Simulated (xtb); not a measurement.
xtb input (GFN2-xTB):

```bash
xtb mol.xyz --gfn 2 --sp --chrg -1 --uhf 1
```
mol.xyz:
```
5

O      0.89541029    -0.76995511    -0.01968689
C     -0.45895806    -0.20397243     0.20135540
O     -0.57728033     1.03717373    -0.06337258
H      1.37621960     0.03121290    -0.27699242
H     -1.16751096    -0.94512725    -0.26666413
```

End of the output:

```
         :::::::::::::::::::::::::::::::::::::::::::::::::::::
         ::                     SUMMARY                     ::
         :::::::::::::::::::::::::::::::::::::::::::::::::::::
         :: total energy             -11.396849498322 Eh    ::
         :: gradient norm              0.026896314325 Eh/a0 ::
         :: HOMO-LUMO gap              7.851950233290 eV    ::
         ::.................................................::
         :: SCC energy               -11.450407398147 Eh    ::
         :: -> isotropic ES            0.217673930640 Eh    ::
         :: -> anisotropic ES         -0.004551537714 Eh    ::
         :: -> anisotropic XC         -0.002215141246 Eh    ::
         :: -> dispersion             -0.001723127494 Eh    ::
         :: repulsion energy           0.053557899825 Eh    ::
         :: add. restraining           0.000000000000 Eh    ::
         :: total charge              -1.000000000000 e     ::
         :::::::::::::::::::::::::::::::::::::::::::::::::::::

           -------------------------------------------------
          |                Property Printout                |
           -------------------------------------------------

    * Orbital Energies and Occupations

         #    Occupation            Energy/Eh            Energy/eV
      -------------------------------------------------------------
         1        2.0000           -0.4507271             -12.2649
         2        2.0000           -0.3996940             -10.8762
         3        2.0000           -0.3455983              -9.4042
         4        2.0000           -0.3039238              -8.2702
         5        2.0000           -0.2738993              -7.4532
         6        2.0000           -0.2479798              -6.7479
         7        2.0000           -0.2130169              -5.7965
         8        2.0000           -0.1770417              -4.8176
         9        2.0000           -0.1313661              -3.5747
        10        1.0000            0.0038883               0.1058 (HOMO)
        11                          0.2924422               7.9578 (LUMO)
        12                          0.3671133               9.9897
        13                          0.3947447              10.7415
        14                          0.6725591              18.3013
      -------------------------------------------------------------
                  HL-Gap            0.2885539 Eh            7.8520 eV
             Fermi-level            0.0422132 Eh            1.1487 eV
Note: The following floating-point exceptions are signalling: IEEE_DENORMAL
normal termination of xtb

     #   Z          covCN         q      C6AA      α(0)
     1   8 O        1.643    -0.567    24.393     6.667
     2   6 C        2.612     0.134    25.063     8.188
     3   8 O        0.855    -0.672    27.955     7.089
     4   1 H        0.804     0.242     0.926     1.511
     5   1 H        0.918    -0.137     7.065     4.157

 Mol. C6AA /au·bohr⁶  :        352.499523
 Mol. C8AA /au·bohr⁸  :       7242.902122
 Mol. α(0) /au        :         27.611678

Wiberg/Mayer (AO) data.
largest (>0.10) Wiberg bond orders for each atom

 ---------------------------------------------------------------------------
     #   Z sym  total        # sym  WBO       # sym  WBO       # sym  WBO
 ---------------------------------------------------------------------------
     1   8 O    1.903 --     4 H    0.924     2 C    0.874
     2   6 C    3.337 --     3 O    1.533     5 H    0.926     1 O    0.874
     3   8 O    1.678 --     2 C    1.533
     4   1 H    0.942 --     1 O    0.924
     5   1 H    0.980 --     2 C    0.926
 ---------------------------------------------------------------------------

Topologies differ in total number of bonds
Writing topology from bond orders to xtbtopo.mol

molecular dipole:
                 x           y           z       tot (Debye)
 q only:        0.588      -0.284       0.095
   full:        0.680      -0.340      -0.160       1.974
molecular quadrupole (traceless):
                xx          xy          yy          xz          yz          zz
 q only:        0.725       3.562      -3.541      -0.867      -0.035       2.817
  q+dip:        1.145       5.108      -4.479      -0.412       0.434       3.334
   full:        1.397       4.952      -4.434      -0.626       0.321       3.036

           -------------------------------------------------
          | TOTAL ENERGY              -11.396849498322 Eh   |
          | GRADIENT NORM               0.026896314325 Eh/α |
          | HOMO-LUMO GAP               7.851950233290 eV   |
           -------------------------------------------------

------------------------------------------------------------------------
------------------------------------------------------------------------
 total:
 SCF:
```
